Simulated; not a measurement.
System: fcc Ca. Method: r²SCAN (PAW).

Numerical settings: plane-wave cutoff 600 eV, 20×20×20 k mesh, Fermi–Dirac smearing of 0.05 eV (chosen automatically), scalar-relativistic PAW data made under PBE.

Computed at the level's own relaxed cell.

Hill averages of the elastic tensor: K = 18.0 GPa, G = 9.5 GPa. Volume 43.127 Å³/atom, mean atomic mass 40.078 u.

### Question
Work out the density, the sound velocities of a polycrystal and the elastic Debye temperature at this level.

### Answer
ρ = 1.66054 × 40.078/43.127 = 1.543 g/cm³. v_l = √[(K + 4G/3)/ρ] = 4.458 km/s and v_t = √(G/ρ) = 2.481 km/s. The mean follows from 3/v_m³ = 1/v_l³ + 2/v_t³: v_m = 2.763 km/s. Θ_D = (ħ/k_B) v_m (6π²/V)^(1/3) = 76.38 K Å s/km × 2.763 × 1.1115 Å⁻¹ = 235 K, counting all atoms of the cell.
